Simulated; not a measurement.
C (SMILES [C+]), charge +1, doublet. Base run: BLYP/aug-cc-pVDZ.

The input:
Input:
```yaml
crystal:
  periodic: [false, false, false]
  atoms:
    - {symbol: C, position_ang: [0.00000000, 0.00000000, 0.00000000]}
basis:
  gaussian:
    orbitals: aug-cc-pVDZ
hamiltonian:
  xc: blyp
total_charge: 1
magnetization: {spin_polarized: true, initial_magnetization: 1}
```

Variants of this job, named by their change:

```tsv
change	ΔE vs base (eV)	<S^2>
base	0.00	0.752
charge = 1; multiplicity = 4; reference = restricted open-shell	5.43	3.750
charge = 0; multiplicity = 1	-9.69	0.000
charge = 1; multiplicity = 6	291.16	8.750
charge = 1; multiplicity = 6; reference = restricted open-shell	291.16	8.750
charge = 3; multiplicity = 2	72.10	0.750
charge = 1; multiplicity = 4	5.43	3.750
charge = 2; multiplicity = 3; reference = restricted open-shell	30.70	2.000
reference = restricted open-shell	0.03	0.750
charge = 2; multiplicity = 3	30.70	2.000
charge = 2; multiplicity = 1	24.97	0.000
```

All states are at the same geometry, so the differences are vertical. Another spin state of an ion may lie lower. Anions depend strongly on diffuse functions, and one that lies above the neutral species isn't bound at this level. A row whose <S^2> is well above S(S+1) is a mixture of spin states.
